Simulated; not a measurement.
Input file:

```yaml
crystal:
  periodic: [false, false, false]
  atoms:
    - {symbol: Ge, position_ang: [0.000000, 0.000000, 0.000000]}
    - {symbol: Be, position_ang: [0.000000, 0.000000, 4.095000]}
basis:
  gaussian: {orbitals: cc-pVDZ}
magnetization: {spin_polarized: false, initial_magnetization: 2}
correlation: {method: fci, electrons: outside_noble_gas}
```

```sh
$ dft run in.yaml --threads 1 --pin off --events-out ev --progress --plain --max-ram 2393MiB
```

Log:

```
750 factors; integrals over basis functions are off by at most 1.6e-7 eV
mean field evaluation 1: about -56867.8118 eV, gradient 3.3e0 eV
mean field evaluation 2: about -56867.8151 eV, gradient 3.3e0 eV
mean field evaluation 4: about -56868.0184 eV, gradient 3.2e-1 eV
mean field evaluation 8: about -56868.0205 eV, gradient 1.1e-4 eV
mean field evaluation 16: about -56867.9747 eV, gradient 1.0e-1 eV
mean field evaluation 32: about -56868.0203 eV, gradient 6.1e-2 eV
mean field evaluation 64: about -56868.0205 eV, gradient 1.9e-2 eV
mean field evaluation 96: about -56867.9751 eV, gradient 9.7e-6 eV
mean field -56868.02050578 eV, -2089.8612070588 hartree, gradient 1.9e-6 eV, S^2 2.000000; 9 other end points of the search recorded, 0 dependent functions left out
mean field evaluation 128: about -56868.1397 eV, gradient 8.0e-2 eV
mean field evaluation 160: about -56868.0301 eV, gradient 8.2e-1 eV
mean field evaluation 192: about -56868.1043 eV, gradient 3.9e-1 eV
mean field evaluation 224: about -56868.1050 eV, gradient 5.0e-4 eV
determinant -56868.02050578 eV, -2089.8612070588 hartree, with singles and doubles -56870.86338635 eV, -2089.9656809927 hartree
determinant -56867.97514348 eV, -2089.8595400250 hartree, with singles and doubles -56870.82878997 eV, -2089.9644095992 hartree
determinant -56868.02050578 eV, -2089.8612070588 hartree, with singles and doubles -56870.86283016 eV, -2089.9656605531 hartree
determinant -56867.97514348 eV, -2089.8595400250 hartree, with singles and doubles -56870.82857327 eV, -2089.9644016355 hartree
15 core orbitals not correlated: weight in the atoms' cores, before any rotation towards them, 1.000 or more for the frozen orbitals, at most 0.000 for the correlated occupied ones
reference -56868.02050578 eV, -2089.8612070588 hartree; 4, 2 occupied and 22, 24 virtual orbitals, 750 factors
state -56870.90172471 eV, -2089.9670899015 hartree
Total energy: -56870.90172471 eV, -2089.9670899015 hartree
```

Natural occupations: 1.9263 1.8157 0.9886 0.9886 0.0653 0.0581 0.0581 0.0393 0.0100 0.0100 0.0072 0.0072 0.0063 0.0051 0.0051 0.0048 0.0027 0.0004 0.0002 0.0002 0.0002 0.0002 0.0002 0.0001.

Ran on 1 thread of Arm Neoverse V1, shared host: 24 s wall, 0.26 GiB peak host memory.
